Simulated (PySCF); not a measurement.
Identify the compound

Molecular formula: C$_{4}$H$_{5}$FO. Simulated spectra:

1H NMR (600 MHz, computed): δ 5.01 (dtt, J = 63.5, 7.5, 6.3 Hz, 1H), 3.33 (m, 2H), 3.09 (m, 2H).

13C{1H} NMR (computed): δ 201.9 (C, d, J = 22.7 Hz), 78.0 (CH, d, J = 270.0 Hz), 56.3 (CH2, d, J = 21.1 Hz).

Rapidly exchanging positions averaged, no relativistic terms, gas phase, one computed conformer. σ from GIAO-PBE0/pcSseg-1; structure optimised with PBE0-D3(BJ)/def2-SVP; J: B3LYP/pcJ-1 (spin–dipole term only in couplings to heteroatoms); PySCF 2.14.

Scale: 1H, 13C vs TMS (reference shieldings calculated alike).

Question: Which of these isomers gave the spectra?
A. F[C@@H]1C=COC1
B. O[C@H]1CC=C1F
C. C=C(C=O)CF
D. O=C1CC(F)C1

Answer: D. 

- The formula gives 2 degrees of unsaturation (1 ring in the answer).
- 3 carbon signals for 4 carbons: some carbons are equivalent by symmetry or fast rotation.
- Carbon types of the structure: 1 × C, 1 × CH, 2 × CH2, which accounts for all hydrogens.
- δC 201.9: ketone carbonyl carbon; low-lying n→π* states of the double bond to the heteroatom give a large paramagnetic term (-267 ppm).
- δC 78.0: sp3 CH bonded to F; deshielded by the electronegative neighbour.
- δC 56.3: sp3 CH2 α to a carbonyl; the adjacent C=O deshields it moderately.
- δH 5.01: hydrogen on an sp3 CH bonded to F; its carbon carries F, an electronegative neighbour.
- δH 3.33, 3.09: hydrogen on an sp3 CH2 α to a carbonyl.

The others: F[C@@H]1C=COC1 would give 4 carbon signals, not 3; O[C@H]1CC=C1F would give 4 carbon signals, not 3; C=C(C=O)CF would give 4 carbon signals, not 3.

Common functionals overestimate the size of one-bond C–F couplings by tens of Hz; these are unscaled. Multiplet labels drop couplings under 1 Hz and merge nearly equal ones. Couplings among chemically equivalent protons are left out too, so labels in AA′BB′ or AA′XX′ sets are apparent multiplicities. Unscaled 3J(H,H) at this level run about 10 % above measured values. Shifts are as computed. Against solution values, carbons near 30 ppm lie about +2 ppm off and those near 130 ppm about +5 ppm. Of 1211 compounds with measured shifts, 218 miss one by over three times the rms of a fit or turn the order of signals round; such compounds aren't used in these exercises. Only one conformer was computed, so three-bond couplings in flexible chains and rings are approximate.

Wall time of the runs with 11 atoms in the input: PBE0/pcSseg-1 NMR shielding (4 runs), 8.6 to 18 s each; B3LYP/pcJ-1 indirect spin-spin coupling, 36 s. They ran on one thread of Arm Neoverse V1 (where recorded). The times give a sense of scale, and aren't a controlled comparison. Some hosts were shared, so the times are rough.
